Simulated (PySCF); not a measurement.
Lewis adducts of Ga(Cl)3. Isolated molecules, 0 K electronic values unless said otherwise. One relaxed conformer stands for each flexible species; it need not be the lowest. Strings in code marks are SMILES.

All values below come from PBE-D3(BJ)/def2-TZVP // PBE-D3(BJ)/def2-SVP (PySCF 2.14.0). All candidates: neutral, multiplicity 1. Excitations are Tamm–Dancoff values on a coarser integration grid. The basis has no diffuse functions, so Rydberg states are missing or too high.

The HOMO–LUMO gap is 4.42 eV, the T1 excitation (TDA) is 4.41 eV and the dipole moment is 9.36 D.

Task: Identify which member has these values.
A. [Ga(Cl)3(NH3)]
B. `CO`
C. [Ga(Cl)3(CH3CN)]
D. `[Cl][Ga]([Cl])[Cl]`

Result: C, [Ga(Cl)3(CH3CN)]. The others give [Ga(Cl)3(NH3)]: 5.41 eV, 5.28 eV, 6.03 D; `CO`: 6.34 eV, 6.12 eV, 1.60 D; `[Cl][Ga]([Cl])[Cl]`: 4.87 eV, 4.71 eV, 0.00 D
